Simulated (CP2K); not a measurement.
# C4H11N (SMILES CC(C)(C)N): r2SCAN/6-31G(d) (spherical functions)

Aim: the energy change on altering one bond length of C4H11N at r2SCAN/6-31G* (spherical functions), from 2 runs. 

The calculation is run with CP2K 2026.2.

## (1) Starting point

C4H11N: 16 atoms, total charge 0, spin state singlet. As SMILES, `CC(C)(C)N`. The coordinates come from a PBE0-D4/def2-TZVP relaxation. This is one conformer, not always the lowest.

Bond lengths: C1–C2 1.523 Å, C2–C3 1.523 Å, C2–C4 1.530 Å, C2–N5 1.464 Å, C1–H6 1.092 Å, C1–H7 1.094 Å, C1–H8 1.092 Å, C3–H9 1.094 Å, C3–H10 1.092 Å, C3–H11 1.092 Å, C4–H12 1.094 Å, C4–H13 1.094 Å, C4–H14 1.094 Å, N5–H15 1.014 Å, N5–H16 1.014 Å. Some angles: C1–C2–C3 110.0°, C1–C2–C4 109.8°, C1–C2–N5 107.4°, C3–C2–C4 109.8°, C3–C2–N5 107.4°, C4–C2–N5 112.4°, C2–C1–H6 110.3°, C2–C1–H7 110.8°, C2–C1–H8 111.0°, C2–C3–H9 110.8°.

## (2) The energy at r2SCAN/6-31G(d) (spherical functions)

The input, gas.inp:

```
&GLOBAL
 PROJECT_NAME gas
 RUN_TYPE ENERGY
 PRINT_LEVEL MEDIUM
&END GLOBAL

&FORCE_EVAL
 METHOD QUICKSTEP
 &DFT
  BASIS_SET_FILE_NAME ./6_31gs.basis
  POTENTIAL_FILE_NAME POTENTIAL
  CHARGE 0
  MULTIPLICITY 1
  # Quickstep
  &QS
   METHOD GAPW
   EPS_DEFAULT 1.0E-10
  &END QS
  &MGRID
   CUTOFF 280
   REL_CUTOFF 50
   NGRIDS 4
  &END MGRID
  # isolated system
  &POISSON
   PERIODIC NONE
   POISSON_SOLVER MULTIPOLE
  &END POISSON
  &SCF
   SCF_GUESS ATOMIC
   EPS_SCF 1.0E-06
   MAX_SCF 50
   &OT ON
    MINIMIZER DIIS
    PRECONDITIONER FULL_SINGLE_INVERSE
   &END OT
   &OUTER_SCF
    EPS_SCF 1.0E-06
    MAX_SCF 10
   &END OUTER_SCF
  &END SCF
  &XC
   &XC_FUNCTIONAL
    &MGGA_X_R2SCAN
    &END MGGA_X_R2SCAN
    &MGGA_C_R2SCAN
    &END MGGA_C_R2SCAN
   &END XC_FUNCTIONAL
  &END XC
  &PRINT
   &MOMENTS
    PERIODIC F
    REFERENCE COM
    MAX_MOMENT 1
   &END MOMENTS
   &MO_CUBES
    NLUMO 5
    NHOMO -1
    WRITE_CUBE F
   &END MO_CUBES
   &LOWDIN ON
   &END LOWDIN
   &HIRSHFELD OFF
   &END HIRSHFELD
  &END PRINT
 &END DFT
 &SUBSYS
  # box in angstrom
  &CELL
   ABC [angstrom] 11 10.7 10.9
   PERIODIC NONE
  &END CELL
  &COORD
   C     -0.239600     0.658600    -1.338700
   C     -0.060500     0.097800     0.065900
   C      1.355300     0.368900     0.557100
   C     -0.325800    -1.408700     0.058800
   N     -0.977400     0.822100     0.947900
   H     -0.050800     1.733700    -1.344200
   H     -1.260100     0.490800    -1.696400
   H      0.443500     0.177300    -2.042300
   H      1.492100    -0.009500     1.574800
   H      1.554700     1.442100     0.564700
   H      2.092300    -0.121800    -0.082800
   H     -0.212700    -1.824800     1.064200
   H      0.365500    -1.938200    -0.603300
   H     -1.344000    -1.619200    -0.281400
   H     -0.896300     0.471000     1.896000
   H     -1.936300     0.660000     0.659900
  &END COORD
  &TOPOLOGY
   &CENTER_COORDINATES
   &END CENTER_COORDINATES
  &END TOPOLOGY
  &KIND C
   BASIS_SET 6-31Gs
   POTENTIAL ALL
   LEBEDEV_GRID 194
   RADIAL_GRID 100
  &END KIND
  &KIND N
   BASIS_SET 6-31Gs
   POTENTIAL ALL
   LEBEDEV_GRID 194
   RADIAL_GRID 100
  &END KIND
  &KIND H
   BASIS_SET 6-31Gs
   POTENTIAL ALL
   LEBEDEV_GRID 194
   RADIAL_GRID 100
  &END KIND
 &END SUBSYS
&END FORCE_EVAL
```

Started as:

```sh
OMP_NUM_THREADS=1 cp2k.psmp gas.inp > gas.out
```

The program printed:

```text
CP2K| version string:                                       CP2K version 2026.2
[...]
 GLOBAL| Method name                                                        CP2K
[...]
 GLOBAL| Run type                                                         ENERGY
[...]
 DFT| Spin restricted Kohn-Sham (RKS) calculation                            RKS
 DFT| Multiplicity                                                             1
[...]
 DFT| Charge                                                                   0
[...]
 FUNCTIONAL| MGGA_X_R2SCAN:
[...]
 FUNCTIONAL| MGGA_C_R2SCAN:
[...]
 QS| Method:                                                                GAPW
[...]
 QS| Density cutoff [a.u.]:                                                140.0
[...]
 QS| Relative density cutoff [a.u.]:                                        25.0
[...]
                             - Atoms:                                         16
[...]
                             - Spherical basis functions:                     92
[...]
 Number of electrons:                                                         42
[...]
     1 OT DIIS     0.80E-01    1.9     0.42488587      -200.8440363715 -2.01E+02
[...]
    40 OT DIIS     0.80E-01    1.9     0.00000084      -213.6512604528 -1.27E-11
  *** SCF run converged in    40 steps ***
[...]
  Overlap energy of the core charge distribution:               0.00000785374204
  Self energy of the core charge distribution:               -179.76577676695274
  Core Hamiltonian energy:                                    -30.83724254710821
  Hartree energy:                                              69.82470986795025
  Exchange-correlation energy:                                -14.08784198822174
[...]
                     Mulliken Population Analysis
 #  Atom  Element  Kind  Atomic population                           Net charge
       1     C        1          6.505855                             -0.505855
       2     C        1          5.850503                              0.149497
       3     C        1          6.505823                             -0.505823
       4     C        1          6.511544                             -0.511544
       5     N        2          7.745443                             -0.745443
       6     H        3          0.815908                              0.184092
       7     H        3          0.842029                              0.157971
       8     H        3          0.833993                              0.166007
       9     H        3          0.842048                              0.157952
      10     H        3          0.815916                              0.184084
      11     H        3          0.834019                              0.165981
      12     H        3          0.840885                              0.159115
[...]
  Dipole moment [Debye]
    X= -0.3564290E+00 Y= -0.1186086E+01 Z=  0.1191563E+00  Total=      1.2442026
[...]
 HOMO - LUMO gap [eV] :    7.079710
 ENERGY| Total FORCE_EVAL ( QS ) energy [hartree]           -213.651260452781571
[...]
```

Run time: 3 min. Hardware: 1 thread of Arm Neoverse V1, shared host; peak memory 0.76 GiB.

## (3) The distorted shape

The input, molecule.xyz:

```xyz
16

C     -0.664353     0.577268    -1.486064
C     -0.485253     0.016468    -0.081464
C      1.355300     0.368900     0.557100
C     -0.750553    -1.490032    -0.088564
N     -1.402153     0.740768     0.800536
H     -0.475553     1.652368    -1.491564
H     -1.684853     0.409468    -1.843764
H      0.018747     0.095968    -2.189664
H      1.492100    -0.009500     1.574800
H      1.554700     1.442100     0.564700
H      2.092300    -0.121800    -0.082800
H     -0.637453    -1.906132     0.916836
H     -0.059253    -2.019532    -0.750664
H     -1.768753    -1.700532    -0.428764
H     -1.321053     0.389668     1.748636
H     -2.361053     0.578668     0.512536
```

The input, mol.inp:

```
&FORCE_EVAL
  METHOD Quickstep
  &DFT
    BASIS_SET_FILE_NAME ./6_31gs.basis
    POTENTIAL_FILE_NAME POTENTIAL
    ! Quickstep
    &QS
      METHOD GAPW
      EPS_DEFAULT 1.0E-10
    &END
    ! plane-wave cutoff in Ry
    &MGRID
      CUTOFF 280
      REL_CUTOFF 50
      NGRIDS 4
    &END
    ! cluster boundary conditions
    &POISSON
      PERIODIC NONE
      POISSON_SOLVER MULTIPOLE
    &END
    ! self-consistent field
    &SCF
      SCF_GUESS ATOMIC
      EPS_SCF 1.0E-07
      MAX_SCF 150
      ADDED_MOS 5
      &DIAGONALIZATION
        ALGORITHM STANDARD
      &END
      &MIXING
        METHOD PULAY_MIXING
        ALPHA 0.2
        NBUFFER 8
      &END
    &END
    ! functional
    &XC
      &XC_FUNCTIONAL
        &MGGA_X_R2SCAN
        &END
        &MGGA_C_R2SCAN
        &END
      &END
    &END
    &PRINT
      &MOMENTS
        PERIODIC F
        REFERENCE COM
        MAX_MOMENT 1
      &END
      &MO ON
        ENERGIES T
        OCCUPATION_NUMBERS T
        NDIGITS 6
        &EACH
          QS_SCF 0
        &END
        ADD_LAST NUMERIC
      &END
      &LOWDIN ON
      &END
      &HIRSHFELD OFF
      &END
    &END
  &END
  &SUBSYS
    &CELL
      ABC 11.5 10.7 10.9
      PERIODIC NONE
    &END
    &TOPOLOGY
      COORD_FILE_NAME molecule.xyz
      COORD_FILE_FORMAT XYZ
      &CENTER_COORDINATES
      &END
    &END
    &KIND C
      BASIS_SET 6-31Gs
      POTENTIAL ALL
      LEBEDEV_GRID 194
      RADIAL_GRID 100
    &END
    &KIND N
      BASIS_SET 6-31Gs
      POTENTIAL ALL
      LEBEDEV_GRID 194
      RADIAL_GRID 100
    &END
    &KIND H
      BASIS_SET 6-31Gs
      POTENTIAL ALL
      LEBEDEV_GRID 194
      RADIAL_GRID 100
    &END
  &END
&END
&GLOBAL
  PROJECT_NAME mol
  RUN_TYPE ENERGY
  PRINT_LEVEL MEDIUM
&END
```

Started as:

```sh
OMP_NUM_THREADS=1 cp2k.psmp mol.inp > mol.out
```

The program printed:

```text
CP2K| version string:                                       CP2K version 2026.2
[...]
 GLOBAL| Method name                                                        CP2K
[...]
 GLOBAL| Run type                                                         ENERGY
[...]
 DFT| Spin restricted Kohn-Sham (RKS) calculation                            RKS
 DFT| Multiplicity                                                             1
[...]
 DFT| Charge                                                                   0
[...]
 FUNCTIONAL| MGGA_X_R2SCAN:
[...]
 FUNCTIONAL| MGGA_C_R2SCAN:
[...]
 QS| Method:                                                                GAPW
[...]
 QS| Density cutoff [a.u.]:                                                140.0
[...]
 QS| Relative density cutoff [a.u.]:                                        25.0
[...]
                             - Atoms:                                         16
[...]
                             - Spherical basis functions:                     92
[...]
 Number of electrons:                                                         42
[...]
     1 NoMix/Diag. 0.20E+00    1.8     0.48547402      -214.0523826247 -2.14E+02
[...]
    23 Pulay/Diag. 0.20E+00    2.0     0.00000006      -213.6015903350 -1.58E-07
  *** SCF run converged in    23 steps ***
[...]
  Overlap energy of the core charge distribution:               0.00000778592995
  Self energy of the core charge distribution:               -179.76577676695274
  Core Hamiltonian energy:                                    -31.20750897160078
  Hartree energy:                                              70.16796528610453
  Exchange-correlation energy:                                -13.95459070613798
[...]
                     Mulliken Population Analysis
 #  Atom  Element  Kind  Atomic population                           Net charge
       1     C        1          6.515365                             -0.515365
       2     C        1          5.808494                              0.191506
       3     C        1          6.573763                             -0.573763
       4     C        1          6.518228                             -0.518228
       5     N        2          7.745101                             -0.745101
       6     H        3          0.809208                              0.190792
       7     H        3          0.842350                              0.157650
       8     H        3          0.827941                              0.172059
       9     H        3          0.835196                              0.164804
      10     H        3          0.816515                              0.183485
      11     H        3          0.830362                              0.169638
      12     H        3          0.834530                              0.165470
[...]
  Dipole moment [Debye]
    X= -0.5792498E+00 Y= -0.1243765E+01 Z=  0.8004982E-01  Total=      1.3743686
 ENERGY| Total FORCE_EVAL ( QS ) energy [hartree]           -213.601590335010769
[...]
```

Wall time 47 s (1 thread of Arm Neoverse V1, shared host); peak memory 1.2 GiB.

## (4) Results

Level: r2SCAN/6-31G* (spherical functions).

```
                                                         quantity          value
                                        first shape: total energy  -213.65126 Eh
                                       first shape: dipole moment         1.24 D
                                         first shape: HOMO energy       -5.25 eV
                                         first shape: LUMO energy        1.83 eV
                                       first shape: HOMO–LUMO gap        7.08 eV
                                    distorted shape: total energy  -213.60159 Eh
                                   distorted shape: dipole moment         1.37 D
                                     distorted shape: HOMO energy       -5.23 eV
                                     distorted shape: LUMO energy        0.92 eV
                                   distorted shape: HOMO–LUMO gap        6.16 eV
energy change with the C2–C3 bond stretched from 1.523 to 1.980 Å       1.352 eV
```

What this shows: With the C2–C3 bond stretched from 1.523 to 1.980 Å the energy rises by 1.35 eV (31 kcal/mol). The first shape isn't relaxed at this level, so the change isn't measured from a minimum.
